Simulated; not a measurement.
Relaxation path of [acetaldehyde]+ (intended: bonds 1 C–C, 4 C–H, 1 C–O) (positions of C2 and O3 exchanged). Level of theory: PBE0-D3(BJ)/def2-TZVP, unrestricted as run.

```xyz
7

C     -0.6201    -0.0302    -0.1783
C      1.6143    -0.8691     0.0575
O      0.8195     0.0107     0.2231
H     -0.8247     0.7891    -0.8651
H     -1.2427     0.1166     0.7024
H     -0.8616    -0.9789    -0.6497
H      1.1154     0.9618     0.7101
```
Charge +1, spin multiplicity 2.

Energy above the end point at the optimiser's evaluations (trial steps that it rejected included):

(evaluation, kcal/mol): (1, 15.08); (2, 4.62); (3, 3.86); (4, 0.11); (5, 0.20); (6, 0.00); (7, 0.01); (8, 0.00)

Distances along the way (Å):

```
evaluation  C1–C2  C2–H7  C1–O3  O3–H7
----------  -----  -----  -----  -----
1            2.40   2.01   1.50   1.11
2            2.47   2.02   1.51   1.06
3            2.56   1.95   1.56   0.91
5            2.56   1.97   1.54   0.99
6            2.56   2.00   1.55   0.99
8            2.56   2.00   1.55   0.99
```

Outcome: it keeps the bonding that the shown geometry already has, which is not the intended one; minimum (Cs). Another start of this set ends 80.7 kcal/mol lower at this level (the intended structure, bonds 1 C–C, 4 C–H, 1 C–O; Cs). <S²> = 0.76.
